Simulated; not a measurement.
Species: C$_{4}$H$_{6}$, SMILES `C=CC=C` (C–C–C–C torsion 180°) (charge 0, multiplicity 1), formula C4H6.

Task: How many basis functions does frozen-core CCSD(T)/cc-pVTZ // B3LYP-D3(BJ)/def2-TZVP use, how many core orbitals are frozen, and how many electrons are correlated?

Result: 204 basis functions and 4 frozen orbitals, which leaves 22 correlated electrons. Core time is of the order of minutes.
